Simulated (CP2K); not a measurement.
# SiH2O (oxosilane) at PM3

What is the vertical ionisation energy of SiH2O (oxosilane) at PM3? 

The calculation is run with CP2K 2026.2.

### 1 The structure to begin with

The species is SiH2O (4 atoms), meant as a singlet with charge 0. SMILES: `O=[SiH2]`. Geometry: relaxed at PBE0-D4/def2-TZVP.

Bond lengths: O1–Si2 1.516 Å, Si2–H3 1.485 Å, Si2–H4 1.486 Å. Angles: O1–Si2–H3 124.0°, O1–Si2–H4 124.0°, H3–Si2–H4 111.9°.

### 2 The energy at PM3

qs.inp

```
&GLOBAL
 PROJECT qs
 RUN_TYPE ENERGY
 PRINT_LEVEL MEDIUM
&END GLOBAL

&FORCE_EVAL
 METHOD QUICKSTEP
 &DFT
  &QS
   METHOD PM3
   EPS_DEFAULT 1.0E-10
   &SE
    &COULOMB
     CUTOFF [angstrom] 50
     RC_RANGE [angstrom] 0
    &END COULOMB
    &EXCHANGE
     CUTOFF [angstrom] 50
     RC_RANGE [angstrom] 0
    &END EXCHANGE
   &END SE
  &END QS
  # cluster boundary conditions
  &POISSON
   PERIODIC NONE
   POISSON_SOLVER ANALYTIC
  &END POISSON
  &SCF
   SCF_GUESS ATOMIC
   EPS_SCF 1.0E-07
   MAX_SCF 150
   &DIAGONALIZATION
    ALGORITHM STANDARD
   &END DIAGONALIZATION
   &MIXING
    METHOD DIRECT_P_MIXING
    ALPHA 0.4
   &END MIXING
  &END SCF
  # extra output
  &PRINT
   &MOMENTS
    PERIODIC F
    REFERENCE COM
    MAX_MOMENT 1
   &END MOMENTS
   &MO ON
    ENERGIES T
    OCCUPATION_NUMBERS T
    NDIGITS 6
    &EACH
     QS_SCF 0
    &END EACH
    ADD_LAST NUMERIC
   &END MO
   &HIRSHFELD OFF
   &END HIRSHFELD
  &END PRINT
 &END DFT
 # structure
 &SUBSYS
  &CELL
   ABC 16.7 18.3 18.6
   PERIODIC NONE
  &END CELL
  &COORD
   O      7.988450     9.775150    10.598900
   Si     8.264950     9.371450     9.164300
   H      8.711550     8.015650     8.753200
   H      8.121650    10.284350     8.001100
  &END COORD
 &END SUBSYS
&END FORCE_EVAL
```

Command:

```console
$ OMP_NUM_THREADS=1 cp2k.psmp -i qs.inp -o qs.out
```

The log of the run:

```text
CP2K| version string:                                       CP2K version 2026.2
[...]
 GLOBAL| Method name                                                        CP2K
[...]
 GLOBAL| Run type                                                         ENERGY
[...]
                             - Atoms:                                          4
[...]
                             - Spherical basis functions:                     10
[...]
 Number of electrons:                                                         12
[...]
     1 P_Mix/Diag. 0.40E+00    0.0     0.74723877       -12.4468347634 -1.24E+01
[...]
    17 DIIS/Diag.  0.29E-07    0.0     0.00000004       -14.5530009737 -2.13E-14
  *** SCF run converged in    17 steps ***
  Core-core repulsion energy [eV]:                            267.39657959445907
  Core Hamiltonian energy [eV]:                              -636.62635641067436
  Two-electron integral energy [eV]:                          -53.55503788867956
  Electronic energy [eV]:                                    -663.40387535501418
  Total energy [eV]:                                         -396.00729576055511
  Atomic reference energy [eV]:                               395.07873262601959
  Heat of formation [kcal/mol]:                               -21.41317627545630
[...]
 SE_DIPOLE| Moment [Debye]         -0.47962920       0.70025802       2.48814731
 SE_DIPOLE| Derivative [a.u.]       0.00000000       0.00000000       0.00000000
 ENERGY| Total FORCE_EVAL ( QS ) energy [hartree]            -14.553000973713482
[...]
```

Run time: 1.1 s. Hardware: 1 thread of Intel Xeon Platinum 8488C (Sapphire Rapids), shared host; peak memory 0.19 GiB.

### 3 The doublet cation at the same level

gas.inp

```
&GLOBAL
   PROJECT gas
   RUN_TYPE ENERGY
   PRINT_LEVEL MEDIUM
&END GLOBAL
&FORCE_EVAL
   METHOD QS
   &DFT
      CHARGE 1
      MULTIPLICITY 2
      UKS T
      &QS
         METHOD PM3
         EPS_DEFAULT 1.0E-10
         &SE
            &COULOMB
               CUTOFF [angstrom] 50
               RC_RANGE [angstrom] 0
            &END COULOMB
            &EXCHANGE
               CUTOFF [angstrom] 50
               RC_RANGE [angstrom] 0
            &END EXCHANGE
         &END SE
      &END QS
      &POISSON
         PERIODIC NONE
         POISSON_SOLVER ANALYTIC
      &END POISSON
      &SCF
         SCF_GUESS ATOMIC
         EPS_SCF 1.0E-07
         MAX_SCF 100
         ADDED_MOS 8
         &DIAGONALIZATION
            ALGORITHM STANDARD
         &END DIAGONALIZATION
         &MIXING
            METHOD DIRECT_P_MIXING
            ALPHA 0.4
         &END MIXING
      &END SCF
      &PRINT
         &MOMENTS
            PERIODIC F
            REFERENCE COM
            MAX_MOMENT 1
         &END MOMENTS
         &MO ON
            ENERGIES T
            OCCUPATION_NUMBERS T
            NDIGITS 6
            &EACH
               QS_SCF 0
            &END EACH
            ADD_LAST NUMERIC
         &END MO
         &HIRSHFELD OFF
         &END HIRSHFELD
      &END PRINT
   &END DFT
   &SUBSYS
      &CELL
         ABC 16.7 18.3 18.6
         PERIODIC NONE
      &END CELL
      &COORD
         O      7.988450     9.775150    10.598900
         Si     8.264950     9.371450     9.164300
         H      8.711550     8.015650     8.753200
         H      8.121650    10.284350     8.001100
      &END COORD
   &END SUBSYS
&END FORCE_EVAL
```

Command:

```console
$ OMP_NUM_THREADS=1 cp2k.psmp -i gas.inp -o gas.out
```

The log of the run:

```text
CP2K| version string:                                       CP2K version 2026.2
[...]
 GLOBAL| Method name                                                        CP2K
[...]
 GLOBAL| Run type                                                         ENERGY
[...]
 *** WARNING in qs_environment.F:2191 :: More ADDED_MOs requested for beta ***
 *** spin than available.                                                  ***
 *** WARNING in qs_environment.F:2210 :: More added MOs requested than     ***
 *** available. The full set of unoccupied MOs will be used. Use           ***
 *** 'ADDED_MOS -1' to always use all available MOs and to get rid of this ***
[...]
                             - Atoms:                                          4
[...]
                             - Spherical basis functions:                     10
[...]
 Number of electrons:                                                          6
[...]
     1 P_Mix/Diag. 0.40E+00    0.0     0.38036083       -11.9714471142 -1.20E+01
[...]
    28 DIIS/Diag.  0.83E-07    0.0     0.00000003       -14.2431728085 -1.62E-13
  *** SCF run converged in    28 steps ***
  Core-core repulsion energy [eV]:                            267.39657959445907
  Core Hamiltonian energy [eV]:                              -599.71728362090971
  Two-electron integral energy [eV]:                         -110.51147720233270
  Electronic energy [eV]:                                    -654.97302222207611
  Total energy [eV]:                                         -387.57644262761698
  Atomic reference energy [eV]:                               395.07873262601959
  Heat of formation [kcal/mol]:                               173.00693106424788
[...]
 SE_DIPOLE| Moment [Debye]         -0.56745158       0.82834414       2.94383495
 SE_DIPOLE| Derivative [a.u.]       0.00000000       0.00000000       0.00000000
 ENERGY| Total FORCE_EVAL ( QS ) energy [hartree]            -14.243172808509499
[...]
```

Run time: 1.3 s. Hardware: 1 thread of Intel Xeon Platinum 8488C (Sapphire Rapids), shared host; peak memory 0.19 GiB.

### 4 Results

At PM3:

| quantity | value |
| --- | --- |
| singlet SiH2O: total energy | -14.55300 Eh |
| singlet SiH2O: dipole moment | 2.63 D |
| singlet SiH2O: HOMO energy | -9.59 eV |
| singlet SiH2O: heat of formation | -21.4 kcal/mol |
| doublet cation: total energy | -14.24317 Eh |
| doublet cation: HOMO energy (highest over α and β) | -16.88 eV |
| doublet cation: LUMO energy (lowest over α and β) | -7.23 eV |
| doublet cation: heat of formation | 173.0 kcal/mol |
| vertical ionisation energy (to the doublet cation) | 8.431 eV |

What this shows: Removing an electron at fixed nuclei costs 8.43 eV (194 kcal/mol).
